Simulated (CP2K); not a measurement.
# GFN1-xTB run of AlSiH5S (SMILES [AlH2][S][SiH3])

What is the vertical ionisation energy of AlSiH5S at GFN1-xTB? 

The results are computed with CP2K 2026.2.

3 further runs of the same task are left out: 1 that didn't finish, 2 set aside as unsound or not needed.

**1. The system as given**

AlSiH5S has 8 atoms, charge 0, and is taken as a singlet. SMILES: `[AlH2][S][SiH3]`. Geometry: a GFN2-xTB relaxation, a rough one for these elements and not checked as a minimum.

Bond lengths: Al1–S2 2.175 Å, S2–Si3 2.167 Å, Al1–H4 1.539 Å, Al1–H5 1.539 Å, Si3–H6 1.453 Å, Si3–H7 1.459 Å, Si3–H8 1.459 Å. Angles: Al1–S2–Si3 109.1°, S2–Al1–H4 121.3°, S2–Al1–H5 121.3°, S2–Si3–H6 101.7°, S2–Si3–H7 109.1°, S2–Si3–H8 109.1°, H4–Al1–H5 117.3°, H6–Si3–H7 112.9°, H6–Si3–H8 112.9°, H7–Si3–H8 110.6°.

**2. Energy and gradient at GFN1-xTB**

mol.inp

```
&FORCE_EVAL
  METHOD QUICKSTEP
  &DFT
    &QS
      METHOD XTB
      EPS_DEFAULT 1.0E-10
      &XTB
        GFN_TYPE TBLITE
        &TBLITE
          METHOD GFN1
        &END TBLITE
        CHECK_ATOMIC_CHARGES F
      &END XTB
    &END QS
    &POISSON
      PERIODIC NONE
      POISSON_SOLVER ANALYTIC
    &END POISSON
    &SCF
      SCF_GUESS ATOMIC
      EPS_SCF 1.0E-06
      MAX_SCF 150
      ADDED_MOS 4
      &DIAGONALIZATION
        ALGORITHM STANDARD
      &END DIAGONALIZATION
      &MIXING
        METHOD DIRECT_P_MIXING
        ALPHA 0.4
      &END MIXING
      &SMEAR ON
        METHOD FERMI_DIRAC
        ELECTRONIC_TEMPERATURE [K] 300
      &END SMEAR
    &END SCF
    # extra output
    &PRINT
      &MOMENTS
        PERIODIC F
        REFERENCE COM
        MAX_MOMENT 1
      &END MOMENTS
      &MO ON
        ENERGIES T
        OCCUPATION_NUMBERS T
        NDIGITS 6
        &EACH
          QS_SCF 0
        &END EACH
        ADD_LAST NUMERIC
      &END MO
      &HIRSHFELD OFF
      &END HIRSHFELD
    &END PRINT
  &END DFT
  &SUBSYS
    &CELL
      ABC 19.9 20.8 19.4
      PERIODIC NONE
    &END CELL
    &COORD
      Al     9.545955    11.502820     8.294550
      S     10.561725     9.593770     8.526100
      Si    11.027585     9.288800    10.620770
      H      8.011345    11.605040     8.353760
      H     10.330135    12.797050     8.013510
      H     11.704035     8.002950    10.589090
      H      9.785665     9.259150    11.386490
      H     11.888655    10.372820    11.082380
    &END COORD
  &END SUBSYS
  # extra output
  &PRINT
    &FORCES ON
    &END FORCES
  &END PRINT
&END FORCE_EVAL

&GLOBAL
  PROJECT_NAME mol
  RUN_TYPE ENERGY_FORCE
  PRINT_LEVEL MEDIUM
&END GLOBAL
```

The run is started by

```console
OMP_NUM_THREADS=1 cp2k.psmp -i mol.inp -o mol.out
```

What it wrote:

```text
CP2K| version string:                                       CP2K version 2026.2
[...]
 GLOBAL| Method name                                                        CP2K
[...]
 GLOBAL| Run type                                                   ENERGY_FORCE
[...]
                             - Atoms:                                          8
[...]
                             - Spherical basis functions:                     37
[...]
 Number of electrons:                                                         18
[...]
  *** SCF run converged in    11 steps ***
[...]
  Fermi energy:                                                -0.26079552200402
[...]
 TB_DIPOLE| Moment [Debye]         -0.03274483       0.19517873       0.45742916
 TB_DIPOLE| Derivative [a.u.]       0.00000000       0.00000000       0.00000000
[...]
 ENERGY| Total FORCE_EVAL ( QS ) energy [hartree]             -9.622443470563168
 FORCES| Atomic forces [hartree/bohr]
 FORCES|   Atom     x               y               z               |f|
 FORCES|      1  4.23722491E-04 -1.08908628E-03 -8.69873328E-04   1.45682164E-03
 FORCES|      2  2.60125344E-03  1.97702376E-03  2.44126311E-02   2.46303005E-02
 FORCES|      3 -8.09575807E-03  5.96698937E-03 -3.38905310E-02   3.53512991E-02
 FORCES|      4  2.29502579E-04 -2.17300960E-03 -5.71792955E-05   2.18584346E-03
 FORCES|      5  1.59785590E-03 -1.47146818E-03 -2.51143306E-04   2.18664927E-03
 FORCES|      6 -4.82469925E-04  1.80762772E-03  3.37388182E-03   3.85789758E-03
 FORCES|      7  4.00647136E-03 -1.37474808E-03  3.32074373E-03   5.38229356E-03
 FORCES|      8 -2.80577769E-04 -3.64332871E-03  3.96147020E-03   5.38941686E-03
 FORCES| Sum    -2.11419424E-18 -9.62771529E-17  5.37764278E-17
 FORCES| Total atomic force                                       1.10298070E-16
[...]
```

Wall time 0.47 s (1 thread of Arm Neoverse N1, shared host); peak memory 0.14 GiB.

**3. The doublet cation at the same level**

molecule.inp

```
&global
    project_name molecule
    run_type ENERGY_FORCE
    print_level MEDIUM
&end

&force_eval
    method QS
    &dft
        charge 1
        multiplicity 2
        uks T
        &qs
            method XTB
            eps_default 1.0E-10
            &xtb
                gfn_type TBLITE
                &tblite
                    method GFN1
                &end
                check_atomic_charges F
            &end
        &end
        &poisson
            periodic NONE
            poisson_solver ANALYTIC
        &end
        &scf
            scf_guess ATOMIC
            eps_scf 1.0E-06
            max_scf 150
            added_mos 4
            &diagonalization
                algorithm STANDARD
            &end
            &mixing
                method DIRECT_P_MIXING
                alpha 0.4
            &end
            &smear ON
                method FERMI_DIRAC
                electronic_temperature [K] 300
            &end
        &end
        &print
            &moments
                periodic F
                reference COM
                max_moment 1
            &end
            &mo ON
                energies T
                occupation_numbers T
                ndigits 6
                &each
                    qs_scf 0
                &end
                add_last NUMERIC
            &end
            &hirshfeld OFF
            &end
        &end
    &end
    &subsys
        &cell
            abc 19.9 20.8 19.4
            periodic NONE
        &end
        &coord
            Al     9.545955    11.502820     8.294550
            S     10.561725     9.593770     8.526100
            Si    11.027585     9.288800    10.620770
            H      8.011345    11.605040     8.353760
            H     10.330135    12.797050     8.013510
            H     11.704035     8.002950    10.589090
            H      9.785665     9.259150    11.386490
            H     11.888655    10.372820    11.082380
        &end
    &end
    &print
        &forces ON
        &end
    &end
&end
```

The run is started by

```console
OMP_NUM_THREADS=1 cp2k.psmp molecule.inp > molecule.out
```

What it wrote:

```text
CP2K| version string:                                       CP2K version 2026.2
[...]
 GLOBAL| Method name                                                        CP2K
[...]
 GLOBAL| Run type                                                   ENERGY_FORCE
[...]
                             - Atoms:                                          8
[...]
                             - Spherical basis functions:                     37
[...]
 Number of electrons:                                                          9
[...]
  *** SCF run converged in    17 steps ***
[...]
  Fermi energy:                                                -0.62802915449096
[...]
 TB_DIPOLE| Moment [Debye]         -1.07002598       2.31092479       0.94380811
 TB_DIPOLE| Derivative [a.u.]       0.00000000       0.00000000       0.00000000
[...]
 ENERGY| Total FORCE_EVAL ( QS ) energy [hartree]             -9.098406457126899
 FORCES| Atomic forces [hartree/bohr]
 FORCES|   Atom     x               y               z               |f|
 FORCES|      1 -7.73799554E-04  8.72559732E-04 -3.41273872E-03   3.60650965E-03
 FORCES|      2 -3.50376499E-03  1.00251709E-02  1.28294058E-02   1.66545511E-02
 FORCES|      3  1.22469683E-03 -5.40424547E-03 -1.31131155E-02   1.42358544E-02
 FORCES|      4  3.33967112E-03 -2.63259166E-03 -3.25809784E-04   4.26498465E-03
 FORCES|      5  1.00921121E-04 -4.25688844E-03  1.34058201E-04   4.26019435E-03
 FORCES|      6  3.92785463E-04 -3.88466603E-04  1.68274053E-03   1.77110203E-03
 FORCES|      7 -1.51451941E-03  2.74284611E-04  1.20520180E-03   1.95486891E-03
 FORCES|      8  7.34009418E-04  1.51017692E-03  1.00025773E-03   1.95446148E-03
 FORCES| Sum     1.11130723E-16  9.47592699E-17  1.07336015E-16
 FORCES| Total atomic force                                       1.81246729E-16
[...]
```

Run time: 0.49 s. Hardware: 1 thread of Arm Neoverse N1, shared host; peak memory 0.14 GiB.

**4. Results**

At GFN1-xTB:

| quantity | value |
| --- | --- |
| singlet AlSiH5S: total energy | -9.62244 Eh |
| singlet AlSiH5S: dipole moment (from atomic charges alone) | 0.50 D |
| singlet AlSiH5S: HOMO energy | -11.41 eV |
| singlet AlSiH5S: LUMO energy | -6.20 eV |
| singlet AlSiH5S: HOMO–LUMO gap | 5.21 eV |
| singlet AlSiH5S: largest force on an atom | 1.818 eV/Å |
| doublet cation: total energy | -9.09841 Eh |
| doublet cation: HOMO energy (highest over α and β) | -17.18 eV |
| doublet cation: LUMO energy (lowest over α and β) | -17.00 eV |
| doublet cation: largest force on an atom | 0.856 eV/Å |
| vertical ionisation energy (to the doublet cation) | 14.260 eV |

**Reading.** Removing an electron at fixed nuclei costs 14.26 eV (329 kcal/mol). The largest force (singlet AlSiH5S) is 1.82 eV/Å: the shape isn't a stationary point for this species at this level. No empirical shift is applied, and without it xTB methods put this difference several eV too high. The dipole (singlet AlSiH5S) comes from point charges on the atoms alone, without atomic dipoles, so it is partial.
